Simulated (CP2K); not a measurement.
# r2SCAN/TZV2P-MOLOPT-SCAN-GTH (core potential) run of NSF3 (thiazyl trifluoride), part 2 of 2

CP2K 2026.2. The steps go on from the part before.

## Step 3: The distorted shape

run.inp

```
&GLOBAL
 PROJECT_NAME run
 RUN_TYPE ENERGY
 PRINT_LEVEL MEDIUM
&END GLOBAL

&FORCE_EVAL
 METHOD QS
 &DFT
  BASIS_SET_FILE_NAME BASIS_MOLOPT_UZH
  POTENTIAL_FILE_NAME POTENTIAL_UZH
  CHARGE 0
  MULTIPLICITY 1
  &QS
   METHOD GPW
   EPS_DEFAULT 1.0E-10
  &END QS
  &MGRID
   CUTOFF 550
   REL_CUTOFF 50
   NGRIDS 4
  &END MGRID
  &POISSON
   PERIODIC NONE
   POISSON_SOLVER MULTIPOLE
  &END POISSON
  &SCF
   SCF_GUESS ATOMIC
   EPS_SCF 1.0E-06
   MAX_SCF 30
   &OT ON
    MINIMIZER DIIS
    PRECONDITIONER FULL_SINGLE_INVERSE
   &END OT
   &OUTER_SCF
    EPS_SCF 1.0E-06
    MAX_SCF 8
   &END OUTER_SCF
  &END SCF
  ! exchange and correlation
  &XC
   &XC_FUNCTIONAL
    &MGGA_X_R2SCAN
    &END MGGA_X_R2SCAN
    &MGGA_C_R2SCAN
    &END MGGA_C_R2SCAN
   &END XC_FUNCTIONAL
  &END XC
  ! extra output
  &PRINT
   &MOMENTS
    PERIODIC F
    REFERENCE COM
    MAX_MOMENT 1
   &END MOMENTS
   &MO_CUBES
    NLUMO 1
    NHOMO -1
    WRITE_CUBE F
   &END MO_CUBES
   &HIRSHFELD OFF
   &END HIRSHFELD
  &END PRINT
 &END DFT
 &SUBSYS
  ! box in angstrom
  &CELL
   ABC [angstrom] 9.2 10.7 10
   PERIODIC NONE
  &END CELL
  &COORD
   SCALED T
   N    0.46150500   0.41377528   0.64993475
   S    0.49436261   0.41411079   0.51234575
   F    0.61074413   0.32637808   0.44989875
   F    0.37900609   0.38447995   0.40322275
   F    0.62099391   0.67362192   0.35006525
  &END COORD
  &KIND N
   BASIS_SET TZV2P-MOLOPT-SCAN-GTH-q5
   POTENTIAL GTH-SCAN-q5
  &END KIND
  &KIND S
   BASIS_SET TZV2P-MOLOPT-SCAN-GTH-q6
   POTENTIAL GTH-SCAN-q6
  &END KIND
  &KIND F
   BASIS_SET TZV2P-MOLOPT-SCAN-GTH-q7
   POTENTIAL GTH-SCAN-q7
  &END KIND
 &END SUBSYS
&END FORCE_EVAL
```

Started as:

```console
$ OMP_NUM_THREADS=1 cp2k.psmp run.inp > run.out
```

What it wrote:

```text
CP2K| version string:                                       CP2K version 2026.2
 CP2K| Input file name                                                   run.inp

 GLOBAL| Basis set file name                                    BASIS_MOLOPT_UZH
 GLOBAL| Potential file name                                       POTENTIAL_UZH
 GLOBAL| Coordinate file name                                      __STD_INPUT__
 GLOBAL| Method name                                                        CP2K
 GLOBAL| Project name                                                        run
 GLOBAL| Run type                                                         ENERGY
 GLOBAL| FFT library                                                       FFTW3
 GLOBAL| Diagonalization library                                       ScaLAPACK
 GLOBAL| Global print level                                               MEDIUM
 GLOBAL| Total number of message passing processes                             1
 GLOBAL| Number of threads for this process                                    1
 GLOBAL| CPU model name                                                  UNKNOWN

 CELL| Volume [angstrom^3]:                                           984.400000
 CELL| Vector a [angstrom]:       9.200     0.000     0.000   |a| =     9.200000
 CELL| Vector b [angstrom]:       0.000    10.700     0.000   |b| =    10.700000
 CELL| Vector c [angstrom]:       0.000     0.000    10.000   |c| =    10.000000
 CELL| Angle (b,c), alpha [degree]:                                    90.000000
 CELL| Angle (a,c), beta  [degree]:                                    90.000000
 CELL| Angle (a,b), gamma [degree]:                                    90.000000
 CELL| Numerically orthorhombic:                                             YES
 CELL| Periodicity                                                          NONE

 GENERATE|  Preliminary Number of Bonds generated:                             0
 GENERATE|  Achieved consistency in connectivity generation.

 PW_GRID| Information for grid number                                          1
 PW_GRID| Cutoff [a.u.]                                                     27.8
 PW_GRID| spherical cutoff:                                                   NO
 PW_GRID|   Bounds   1              0      49                Points:          50
 PW_GRID|   Bounds   2              0      49                Points:          50
 PW_GRID|   Bounds   3              0      49                Points:          50
 PW_GRID| Volume element (a.u.^3)  0.5314E-01     Volume (a.u.^3)      6643.0606
 PW_GRID| Grid span                                                    HALFSPACE

 DFT| Spin restricted Kohn-Sham (RKS) calculation                            RKS
 DFT| Multiplicity                                                             1
 DFT| Number of spin states                                                    1
 DFT| Charge                                                                   0
 DFT| Self-interaction correction (SIC)                                       NO
 DFT| Cutoffs: density                                              1.000000E-10
 DFT|          gradient                                             1.000000E-10
 DFT|          tau                                                  1.000000E-10
 DFT|          cutoff_smoothing_range                               0.000000E+00
 DFT| XC density smoothing                                                  NONE
 DFT| XC derivatives                                                          PW

 FUNCTIONAL| MGGA_X_R2SCAN:
 FUNCTIONAL| {scale=1.000, spin-unpolarized}
 FUNCTIONAL| MGGA_C_R2SCAN:
 FUNCTIONAL| {scale=1.000, spin-unpolarized}

 QS| Method:                                                                 GPW
 QS| Density plane wave grid type                        NON-SPHERICAL FULLSPACE
 QS| Number of grid levels:                                                    4
 QS| Density cutoff [a.u.]:                                                275.0
 QS| Multi grid cutoff [a.u.]: 1) grid level                               275.0
 QS|                           2) grid level                                91.7
 QS|                           3) grid level                                30.6
 QS|                           4) grid level                                10.2
 QS| Grid level progression factor:                                          3.0
 QS| Relative density cutoff [a.u.]:                                        25.0
 QS| Interaction thresholds: eps_pgf_orb:                                1.0E-05
 QS|                         eps_filter_matrix:                          0.0E+00
 QS|                         eps_core_charge:                            1.0E-12
 QS|                         eps_rho_gspace:                             1.0E-10
 QS|                         eps_rho_rspace:                             1.0E-10
 QS|                         eps_gvg_rspace:                             1.0E-05
 QS|                         eps_ppl:                                    1.0E-02
 QS|                         eps_ppnl:                                   1.0E-07

 ATOMIC KIND INFORMATION

  1. Atomic kind: N                                     Number of atoms:       1

     Orbital Basis Set                                  TZV2P-MOLOPT-SCAN-GTH-q5

[... 145 lines left out ...]
  Step     Update method      Time    Convergence         Total energy    Change
[... 5 lines left out ...]
  Decoupling Energy:                                               0.0000253167
[... 5 lines left out ...]
  Decoupling Energy:                                               0.0017877477
[... 5 lines left out ...]
  Decoupling Energy:                                               0.0028675762
[... 5 lines left out ...]
  Decoupling Energy:                                               0.0027568507
[... 5 lines left out ...]
  Decoupling Energy:                                               0.0009702507
[... 5 lines left out ...]
  Decoupling Energy:                                               0.0010667851
[... 5 lines left out ...]
  Decoupling Energy:                                               0.0010985787
[... 5 lines left out ...]
  Decoupling Energy:                                               0.0011108746
[... 5 lines left out ...]
  Decoupling Energy:                                               0.0011296823
[... 5 lines left out ...]
  Decoupling Energy:                                               0.0011197475
[... 13 lines left out ...]
  Exchange-correlation energy:                                -18.61091112320145
[... 17 lines left out ...]
  Step     Update method      Time    Convergence         Total energy    Change
[... 5 lines left out ...]
  Decoupling Energy:                                               0.0011090537
[... 5 lines left out ...]
  Decoupling Energy:                                               0.0013428042
[... 5 lines left out ...]
  Decoupling Energy:                                               0.0008595487
[... 5 lines left out ...]
  Decoupling Energy:                                               0.0013094034
[... 5 lines left out ...]
  Decoupling Energy:                                               0.0008037300
[... 5 lines left out ...]
  Decoupling Energy:                                               0.0010952042
[... 5 lines left out ...]
  Decoupling Energy:                                               0.0010269638
[... 5 lines left out ...]
  Decoupling Energy:                                               0.0012383586
[... 5 lines left out ...]
  Decoupling Energy:                                               0.0010513067
[... 5 lines left out ...]
  Decoupling Energy:                                               0.0010877351
[... 13 lines left out ...]
  Exchange-correlation energy:                                -18.59465427983553
[... 17 lines left out ...]
  Step     Update method      Time    Convergence         Total energy    Change
[... 5 lines left out ...]
  Decoupling Energy:                                               0.0011309687
[... 5 lines left out ...]
  Decoupling Energy:                                               0.0011257377
[... 5 lines left out ...]
  Decoupling Energy:                                               0.0011382060
[... 5 lines left out ...]
  Decoupling Energy:                                               0.0011175904
[... 5 lines left out ...]
  Decoupling Energy:                                               0.0011304785
[... 5 lines left out ...]
  Decoupling Energy:                                               0.0011326030
[... 5 lines left out ...]
  Decoupling Energy:                                               0.0011326661
[... 5 lines left out ...]
  Decoupling Energy:                                               0.0011327258
[... 5 lines left out ...]
  Decoupling Energy:                                               0.0011327912
[... 5 lines left out ...]
  Decoupling Energy:                                               0.0011327436
[... 2 lines left out ...]
  Leaving inner SCF loop after reaching    30 steps.

  Electronic density on regular grids:        -32.0000000000        0.0000000000
  Core density on regular grids:               31.9999999989       -0.0000000011
  Total charge density on r-space grids:       -0.0000000010
  Total charge density g-space grids:          -0.0000000010

  Overlap energy of the core charge distribution:               0.00000122046693
  Self energy of the core charge distribution:               -243.65562935241098
  Core Hamiltonian energy:                                     66.77032461374004
  Hartree energy:                                             102.96824461737810
  Exchange-correlation energy:                                -18.59558465319682

  Total energy:                                               -92.51264355402273

  outer SCF iter =    3 RMS gradient =   0.13E-05 energy =        -92.5126435540

  ----------------------------------- OT ---------------------------------------
  Minimizer      : DIIS                : direct inversion
                                         in the iterative subspace
                                         using   7 DIIS vectors
                                         safer DIIS on
  Preconditioner : FULL_SINGLE_INVERSE : inversion of
                                         H + eS - 2*(Sc)(c^T*H*c+const)(Sc)^T
  Precond_solver : DEFAULT
  stepsize       :    0.08000000                  energy_gap     :    0.08000000
  eps_taylor     :   0.10000E-15                  max_taylor     :             4
  ----------------------------------- OT ---------------------------------------

  Step     Update method      Time    Convergence         Total energy    Change
  ------------------------------------------------------------------------------
  Decoupling Energy:                                               0.0011327717
     1 OT DIIS     0.80E-01    5.2     0.00000073       -92.5126435578 -3.78E-09

  *** SCF run converged in     1 steps ***

  Electronic density on regular grids:        -32.0000000000        0.0000000000
  Core density on regular grids:               31.9999999989       -0.0000000011
  Total charge density on r-space grids:       -0.0000000010
  Total charge density g-space grids:          -0.0000000010

  Overlap energy of the core charge distribution:               0.00000122046693
  Self energy of the core charge distribution:               -243.65562935241098
  Core Hamiltonian energy:                                     66.77032689028636
  Hartree energy:                                             102.96824303241870
  Exchange-correlation energy:                                -18.59558534856544

  Total energy:                                               -92.51264355780444

  outer SCF iter =    4 RMS gradient =   0.73E-06 energy =        -92.5126435578
  outer SCF loop converged in   4 iterations or   91 steps

 !-----------------------------------------------------------------------------!
                     Mulliken Population Analysis

 #  Atom  Element  Kind  Atomic population                           Net charge
       1     N        1          4.903947                              0.096053
       2     S        2          5.555096                              0.444904
       3     F        3          7.091651                             -0.091651
       4     F        3          7.092451                             -0.092451
       5     F        3          7.356854                             -0.356854
 # Total charge                             32.000000                  0.000000

 !-----------------------------------------------------------------------------!

 ELECTRIC/MAGNETIC MOMENTS
  Reference Point [Bohr]              8.92619722      8.90223683      8.87235962
  Charges
    Electronic=    -32.00000000    Core=    32.00000000    Total=    -0.00000000
  Dipoles are based on the traditional operator.
  Dipole moment [Debye]
    X= -0.1646285E+01 Y= -0.4684864E+01 Z=  0.1261321E+01  Total=      5.1233914

  Eigenvalues of the occupied subspace spin            1
 ---------------------------------------------
      -1.34764301     -1.28984123     -1.02150641     -1.01028937
      -0.73726742     -0.63656262     -0.58545574     -0.55072954
      -0.51199732     -0.49120023     -0.46920340     -0.41064538
      -0.37900893     -0.31013089     -0.28866197     -0.28847601
 Fermi Energy [eV] :   -7.849832

  Using OT eigensolver for additional unoccupied orbitals spin            1
  Lowest Eigenvalues of the unoccupied subspace spin            1
 -----------------------------------------------------
 OT| Eigensolver reached convergence in 45 iterations
      -0.29196640

 HOMO - LUMO gap [eV] :   -0.094978

 ENERGY| Total FORCE_EVAL ( QS ) energy [hartree]            -92.512643557804438

 MEMORY| Estimated peak process memory [MiB]                                1266

 -------------------------------------------------------------------------------
 ----                             MULTIGRID INFO                            ----
 -------------------------------------------------------------------------------
 count for grid        1:          27776          cutoff [a.u.]          275.00
 count for grid        2:          23209          cutoff [a.u.]           91.67
 count for grid        3:          10236          cutoff [a.u.]           30.56
 count for grid        4:           3075          cutoff [a.u.]           10.19
 total gridlevel count  :          64296

 -------------------------------------------------------------------------------
 -                                                                             -
 -                                T I M I N G                                  -
 -                                                                             -
 -------------------------------------------------------------------------------
 SUBROUTINE                       CALLS  ASD         SELF TIME        TOTAL TIME
                                MAXIMUM       AVERAGE  MAXIMUM  AVERAGE  MAXIMUM
 CP2K                                 1  1.0    0.243    0.243  244.236  244.236
 qs_energies                          1  2.0    0.000    0.000  243.413  243.413
 scf_env_do_scf                       1  3.0    0.000    0.000  242.429  242.429
 scf_env_do_scf_inner_loop           91  4.0    0.007    0.007  233.953  233.953
 qs_ks_update_qs_env                 95  5.0    0.001    0.001  190.687  190.687
 rebuild_ks_matrix                   91  6.0    0.000    0.000  190.681  190.681
 qs_ks_build_kohn_sham_matrix        91  7.0    0.010    0.010  190.680  190.680
 qs_vxc_create                       91  8.0    0.002    0.002  141.338  141.338
 xc_vxc_pw_create                    91  9.0    1.396    1.396  141.336  141.336
 fft_wrap_pw1pw2                   2377 10.0    0.038    0.038  139.029  139.029
 fft_wrap_pw1pw2_280               1279 11.4   18.499   18.499  133.559  133.559
 xc_rho_set_and_dset_create          91 10.0    0.901    0.901   94.654   94.654
 xc_functional_eval                 182 11.0    0.002    0.002   68.228   68.228
 libxc_lda_eval                     182 12.0   68.224   68.224   68.226   68.226
 fft3d_s                           2378 12.0   67.966   67.966   67.979   67.979
 -------------------------------------------------------------------------------

 -------------------------------------------------------------------------------
```

Wall time 4.1 min (1 thread of Arm Neoverse V2, shared host); peak memory 1.3 GiB.

## Step 4: Summary of results

What follows sums up all 2 parts.

At r2SCAN/TZV2P-MOLOPT-SCAN-GTH (core potential):

| quantity | value |
| --- | --- |
| first shape: total energy | -92.67731 Eh |
| first shape: dipole moment | 2.07 D |
| first shape: HOMO energy | -8.53 eV |
| first shape: LUMO energy | -2.21 eV |
| first shape: HOMO–LUMO gap | 6.32 eV |
| distorted shape: total energy | -92.51264 Eh |
| distorted shape: dipole moment | 5.12 D |
| energy change with the S2–F5 bond stretched from 1.555 to 3.421 Å | 4.481 eV |

In words: One bond (distorted shape) is far stretched, which a spin-restricted single reference describes badly; a broken-symmetry solution may lie lower. With the S2–F5 bond stretched from 1.555 to 3.421 Å the energy rises by 4.48 eV (103 kcal/mol). The first shape isn't relaxed at this level, so the change isn't measured from a minimum. A restricted reference can't describe the breaking bond well at this length.
